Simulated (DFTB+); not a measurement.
# [C4H9]− (SMILES [CH2-]CCC): DFTB1

What is the energy change on altering one bond length of [C4H9]− at DFTB1? 

The results are computed with DFTB+ 25.1.

2 further runs of the same task are left out: 1 that didn't finish, 1 set aside as unsound or not needed.

## (1) Starting point

The species is [C4H9]− (13 atoms), meant as a singlet with charge -1. SMILES: `[CH2-]CCC`. The coordinates come from a GFN2-xTB relaxation. This is one conformer, not always the lowest.

Bond lengths: C1–C2 1.528 Å, C2–C3 1.531 Å, C3–C4 1.528 Å, C1–H5 1.136 Å, C1–H6 1.138 Å, C2–H7 1.105 Å, C2–H8 1.134 Å, C3–H9 1.094 Å, C3–H10 1.093 Å, C4–H11 1.091 Å, C4–H12 1.091 Å, C4–H13 1.094 Å. Some angles: C1–C2–C3 110.6°, C2–C3–C4 113.6°, C1–C2–H7 109.0°, C1–C2–H8 117.5°, C3–C2–H7 108.0°, C3–C2–H8 106.2°, C2–C1–H5 105.9°, C2–C1–H6 106.2°, C2–C3–H9 108.7°, C2–C3–H10 108.5°.

## (2) Energy and gradient at DFTB1

Contents of geo.xyz:

```xyz
13

C     -0.775760     1.877530    -0.601590
C     -0.591650     0.362340    -0.529090
C      0.567620     0.003610     0.404260
C      0.867440    -1.493480     0.458920
H     -1.650060     2.051320    -1.305330
H     -1.197880     2.195530     0.406130
H     -0.348750    -0.019430    -1.536980
H     -1.477540    -0.256900    -0.186960
H      0.329780     0.359640     1.411380
H      1.458760     0.543560     0.072800
H      1.130350    -1.864600    -0.532580
H     -0.008890    -2.045340     0.801880
H      1.696600    -1.713770     1.137170
```

Contents of dftb_in.hsd:

```
Geometry = xyzFormat {
  <<< "geo.xyz"
}

Hamiltonian = DFTB {
  SCC = No
  SlaterKosterFiles = Type2FileNames {
    Prefix = "slakos/"
    Separator = ""
    Suffix = ".spl"
    LowerCaseTypeName = Yes
  }
  MaxAngularMomentum {
    C = "p"
    H = "s"
  }
  Charge = -1
  Filling = Fermi {
    Temperature [Kelvin] = 300
  }
}

Analysis {
  PrintForces = Yes
}

Options {
  WriteResultsTag = Yes
}

InputVersion = 25.1
```

Run with:

```
$ dftb+ > dftb.out
```

Standard output:

```text
|  DFTB+ development version (commit: a23bfb2)

Reading input file 'dftb_in.hsd'
Parser version: 14

--------------------------------------------------------------------------------
Reading SK-files:
./slakos/cc.spl
./slakos/ch.spl
./slakos/hh.spl
Done.

Processed input in HSD format written to 'dftb_pin.hsd'

Starting initialization...
--------------------------------------------------------------------------------
WARNING!
-> Dipole printed for a charged system : origin dependent quantity
OpenMP threads:              1
Chosen random seed:          1137820255
Current stacksize:           unlimited
Mode:                        Static calculation
Self consistent charges:     No
Spin polarisation:           No
Nr. of up electrons:            13.000000
Nr. of down electrons:          13.000000
Periodic boundaries:         No
Electronic solver:           Relatively robust
Electronic temperature:              0.950045E-03 H      0.258520E-01 eV
Included shells:             C:  s, p
                             H:  s
Extra options:
                             Mulliken analysis
                             Force calculation
Force type                   original

--------------------------------------------------------------------------------

***  Geometry step: 0

Total Energy:                      -10.3849871135 H         -282.5899 eV
Extrapolated to 0K:                -10.3849871135 H         -282.5899 eV
Total Mermin free energy:          -10.3849871135 H         -282.5899 eV
Force related energy:              -10.3849871135 H         -282.5899 eV

--------------------------------------------------------------------------------
--------------------------------------------------------------------------------
--------------------------------------------------------------------------------
Missing                                +       0.00 (100.0%)       0.00 (100.0%)
Total                                  =       0.00 (100.0%)       0.00 (100.0%)
--------------------------------------------------------------------------------
```

detailed.out:

```text
Fermi distribution function

 Total charge:    -1.00000000

 Atomic gross charges (e)
 Atom           Charge
    1      -1.12798160
    2      -0.14135945
    3      -0.15822605
    4      -0.25612913
    5       0.07924836
    6       0.07832447
    7       0.06848076
    8       0.05425938
    9       0.07664444
   10       0.07712741
   11       0.08232618
   12       0.08255479
   13       0.08473044

Nr. of electrons (up):     26.00000000
Atom populations (up)
 Atom       Population
    1       5.12798160
    2       4.14135945
    3       4.15822605
    4       4.25612913
    5       0.92075164
    6       0.92167553
    7       0.93151924
    8       0.94574062
    9       0.92335556
   10       0.92287259
   11       0.91767382
   12       0.91744521
   13       0.91526956

l-shell populations (up)
 Atom Sh.   l       Population
    1   1   0       1.47650465
    1   2   1       3.65147696
    2   1   0       1.24571374
    2   2   1       2.89564571
    3   1   0       1.23992668
    3   2   1       2.91829937
    4   1   0       1.27206966
    4   2   1       2.98405947
    5   1   0       0.92075164
    6   1   0       0.92167553
    7   1   0       0.93151924
    8   1   0       0.94574062
    9   1   0       0.92335556
   10   1   0       0.92287259
   11   1   0       0.91767382
   12   1   0       0.91744521
   13   1   0       0.91526956

Orbital populations (up)
 Atom Sh.   l   m       Population  Label
    1   1   0   0       1.47650465  s
    1   2   1  -1       1.11615785  p_y
    1   2   1   0       1.05281712  p_z
    1   2   1   1       1.48250198  p_x
    2   1   0   0       1.24571374  s
    2   2   1  -1       0.93800422  p_y
    2   2   1   0       0.98238777  p_z
    2   2   1   1       0.97525371  p_x
    3   1   0   0       1.23992668  s
    3   2   1  -1       0.95155499  p_y
    3   2   1   0       0.98868201  p_z
    3   2   1   1       0.97806238  p_x
    4   1   0   0       1.27206966  s
    4   2   1  -1       0.96869342  p_y
    4   2   1   0       1.00879997  p_z
    4   2   1   1       1.00656609  p_x
    5   1   0   0       0.92075164  s
    6   1   0   0       0.92167553  s
    7   1   0   0       0.93151924  s
    8   1   0   0       0.94574062  s
    9   1   0   0       0.92335556  s
   10   1   0   0       0.92287259  s
   11   1   0   0       0.91767382  s
   12   1   0   0       0.91744521  s
   13   1   0   0       0.91526956  s

Fermi level:                         0.0008962940 H            0.0244 eV
Band energy:                       -10.4766842980 H         -285.0851 eV
TS:                                  0.0000000000 H            0.0000 eV
Band free energy (E-TS):           -10.4766842980 H         -285.0851 eV
Extrapolated E(0K):                -10.4766842980 H         -285.0851 eV
Output electrons (q):     26.0000000000

Energy H0:                         -10.4766842980 H         -285.0851 eV
Total Electronic energy:           -10.4766842980 H         -285.0851 eV
Repulsive energy:                    0.0916971845 H            2.4952 eV
Total energy:                      -10.3849871135 H         -282.5899 eV
Extrapolated to 0:                 -10.3849871135 H         -282.5899 eV
Total Mermin free energy:          -10.3849871135 H         -282.5899 eV
Force related energy:              -10.3849871135 H         -282.5899 eV

Non-constrained calculation

Non-SCC calculation

Total Forces
    1     -0.015807908676      0.006136010034      0.004231371050
    2      0.002873702277     -0.015706652394      0.005978466012
    3     -0.001988806029     -0.010478819177     -0.003426688911
    4     -0.004904916719      0.013144377805     -0.002801179318
    5      0.008176048170     -0.002220571635      0.009286604874
    6      0.003303822749     -0.003978635408     -0.012002428023
    7     -0.000353956958     -0.000959249518     -0.002227352545
    8      0.002636230580      0.011418649946     -0.004056243906
    9     -0.000084334332      0.002584015811      0.006224031512
   10      0.006707288051      0.003036798225     -0.000335806140
   11      0.001247038273     -0.001993580414     -0.003289731827
   12     -0.002811544227     -0.002408274677      0.001364149148
   13      0.001007336841      0.001425931401      0.001054808074

Maximal derivative component:        0.158079E-01 au

Warning: dipole moment is not defined absolutely!
Dipole moment:    1.30752368   -3.52605480    1.16658417 au
Dipole moment:    3.32339397   -8.96233806    2.96516144 Debye
```

It took 0.04 s on 1 thread of Intel Xeon Platinum 8488C (Sapphire Rapids), shared host.

## (3) The distorted shape at the same level

Contents of start.gen:

```
13 C
C H
   1  1     -0.490349      1.450289     -1.810149
   2  1     -0.306239     -0.064901     -1.737649
   3  1      0.853031     -0.423631     -0.804299
   4  1      1.152851     -1.920721     -0.749639
   5  2     -1.364649      1.624079     -2.513889
   6  2     -0.912469      1.768289     -0.802429
   7  2     -0.063339     -0.446671     -2.745539
   8  2     -1.192129     -0.684141     -1.395519
   9  2      0.329780      0.359640      1.411380
  10  2      1.744171      0.116319     -1.135759
  11  2      1.415761     -2.291841     -1.741139
  12  2      0.276521     -2.472581     -0.406679
  13  2      1.982011     -2.141011     -0.071389
```

Contents of dftb_in.hsd:

```
# DFTB1 energy and gradient
Geometry = GenFormat {
  <<< "start.gen"
}
Hamiltonian = DFTB {
  SCC = No
  SlaterKosterFiles = Type2FileNames {
    Prefix = "slakos/"
    Separator = ""
    Suffix = ".spl"
    LowerCaseTypeName = Yes
  }
  MaxAngularMomentum {
    C = "p"
    H = "s"
  }
  Charge = -1
  Filling = Fermi {
    Temperature [K] = 300
  }
}
Analysis {
  PrintForces = Yes
}
Options {
  WriteResultsTag = Yes
}
ParserOptions {
  ParserVersion = 14
}
```

Run with:

```
$ dftb+ > dftb.out
```

Standard output:

```text
|  DFTB+ development version (commit: a23bfb2)

Reading input file 'dftb_in.hsd'
Parser version: 14

--------------------------------------------------------------------------------
Reading SK-files:
./slakos/cc.spl
./slakos/ch.spl
./slakos/hh.spl
Done.

Processed input in HSD format written to 'dftb_pin.hsd'

Starting initialization...
--------------------------------------------------------------------------------
WARNING!
-> Dipole printed for a charged system : origin dependent quantity
OpenMP threads:              1
Chosen random seed:          1137820304
Current stacksize:           unlimited
Mode:                        Static calculation
Self consistent charges:     No
Spin polarisation:           No
Nr. of up electrons:            13.000000
Nr. of down electrons:          13.000000
Periodic boundaries:         No
Electronic solver:           Relatively robust
Electronic temperature:              0.950045E-03 H      0.258520E-01 eV
Included shells:             C:  s, p
                             H:  s
Extra options:
                             Mulliken analysis
                             Force calculation
Force type                   original

--------------------------------------------------------------------------------

***  Geometry step: 0

Total Energy:                      -10.2240543370 H         -278.2107 eV
Extrapolated to 0K:                -10.2240543370 H         -278.2107 eV
Total Mermin free energy:          -10.2240543370 H         -278.2107 eV
Force related energy:              -10.2240543370 H         -278.2107 eV

--------------------------------------------------------------------------------
--------------------------------------------------------------------------------
--------------------------------------------------------------------------------
Missing                                +       0.00 (100.0%)       0.00 (100.0%)
Total                                  =       0.00 (100.0%)       0.00 (100.0%)
--------------------------------------------------------------------------------
```

detailed.out:

```text
Fermi distribution function

 Total charge:    -1.00000000

 Atomic gross charges (e)
 Atom           Charge
    1      -1.12388216
    2      -0.08770475
    3       0.23980824
    4      -0.20780472
    5       0.07949451
    6       0.08090218
    7       0.13905720
    8       0.06623820
    9      -0.63543029
   10       0.12538134
   11       0.14341371
   12       0.09041831
   13       0.09010824

Nr. of electrons (up):     26.00000000
Atom populations (up)
 Atom       Population
    1       5.12388216
    2       4.08770475
    3       3.76019176
    4       4.20780472
    5       0.92050549
    6       0.91909782
    7       0.86094280
    8       0.93376180
    9       1.63543029
   10       0.87461866
   11       0.85658629
   12       0.90958169
   13       0.90989176

l-shell populations (up)
 Atom Sh.   l       Population
    1   1   0       1.47620306
    1   2   1       3.64767911
    2   1   0       1.24275705
    2   2   1       2.84494770
    3   1   0       1.31846483
    3   2   1       2.44172693
    4   1   0       1.26882869
    4   2   1       2.93897603
    5   1   0       0.92050549
    6   1   0       0.91909782
    7   1   0       0.86094280
    8   1   0       0.93376180
    9   1   0       1.63543029
   10   1   0       0.87461866
   11   1   0       0.85658629
   12   1   0       0.90958169
   13   1   0       0.90989176

Orbital populations (up)
 Atom Sh.   l   m       Population  Label
    1   1   0   0       1.47620306  s
    1   2   1  -1       1.11274613  p_y
    1   2   1   0       1.05256436  p_z
    1   2   1   1       1.48236862  p_x
    2   1   0   0       1.24275705  s
    2   2   1  -1       0.93807441  p_y
    2   2   1   0       0.93310317  p_z
    2   2   1   1       0.97377012  p_x
    3   1   0   0       1.31846483  s
    3   2   1  -1       0.91833048  p_y
    3   2   1   0       0.57899540  p_z
    3   2   1   1       0.94440105  p_x
    4   1   0   0       1.26882869  s
    4   2   1  -1       0.94314675  p_y
    4   2   1   0       0.99274862  p_z
    4   2   1   1       1.00308066  p_x
    5   1   0   0       0.92050549  s
    6   1   0   0       0.91909782  s
    7   1   0   0       0.86094280  s
    8   1   0   0       0.93376180  s
    9   1   0   0       1.63543029  s
   10   1   0   0       0.87461866  s
   11   1   0   0       0.85658629  s
   12   1   0   0       0.90958169  s
   13   1   0   0       0.90989176  s

Fermi level:                        -0.1971227416 H           -5.3640 eV
Band energy:                       -10.3130485321 H         -280.6323 eV
TS:                                  0.0000000001 H            0.0000 eV
Band free energy (E-TS):           -10.3130485321 H         -280.6323 eV
Extrapolated E(0K):                -10.3130485321 H         -280.6323 eV
Output electrons (q):     26.0000000000

Energy H0:                         -10.3130485321 H         -280.6323 eV
Total Electronic energy:           -10.3130485321 H         -280.6323 eV
Repulsive energy:                    0.0889941951 H            2.4217 eV
Total energy:                      -10.2240543370 H         -278.2107 eV
Extrapolated to 0:                 -10.2240543370 H         -278.2107 eV
Total Mermin free energy:          -10.2240543370 H         -278.2107 eV
Force related energy:              -10.2240543370 H         -278.2107 eV

Non-constrained calculation

Non-SCC calculation

Total Forces
    1     -0.015949820081      0.006314297613      0.001181881855
    2      0.004241734280     -0.004494634879      0.050167854596
    3     -0.010337918276     -0.043053845704     -0.052141212429
    4     -0.015749121275      0.036503552946      0.029917544218
    5      0.008174489064     -0.002099088573      0.009229480579
    6      0.003056346823     -0.004604449365     -0.011953304390
    7      0.007392999073     -0.003724602804      0.000166239686
    8      0.001701587826      0.010233832227     -0.006481433378
    9      0.007716690993     -0.011466304187     -0.033578527270
   10      0.008962736872      0.015958550645      0.020615596751
   11      0.001417749309      0.004584216781     -0.006804245785
   12     -0.002884472521     -0.004251390880     -0.000286249096
   13      0.002256997913      0.000099866180     -0.000033625337

Maximal derivative component:        0.521412E-01 au

Warning: dipole moment is not defined absolutely!
Dipole moment:    1.30135219   -4.00828854    0.14847433 au
Dipole moment:    3.30770761  -10.18805408    0.37738414 Debye
```

Run time: 0.04 s. Hardware: 1 thread of Intel Xeon Platinum 8488C (Sapphire Rapids), shared host.

## (4) What came out

Level: DFTB1.

```
                                                         quantity         value
                                        first shape: total energy  -10.38499 Eh
                                         first shape: HOMO energy      -5.90 eV
                                         first shape: LUMO energy       5.95 eV
                                       first shape: HOMO–LUMO gap      11.84 eV
                            first shape: largest force on an atom    0.899 eV/Å
                                    distorted shape: total energy  -10.22405 Eh
                                     distorted shape: HOMO energy      -5.90 eV
                                     distorted shape: LUMO energy      -4.83 eV
                                   distorted shape: HOMO–LUMO gap       1.07 eV
                        distorted shape: largest force on an atom    3.518 eV/Å
energy change with the C3–H9 bond stretched from 1.094 to 2.408 Å      4.379 eV
```

With the C3–H9 bond stretched from 1.094 to 2.408 Å the energy rises by 4.38 eV (423 kJ/mol). The first shape isn't relaxed at this level, so the change isn't measured from a minimum. The largest force (first shape) is 0.90 eV/Å: the shape isn't a stationary point for this species at this level.
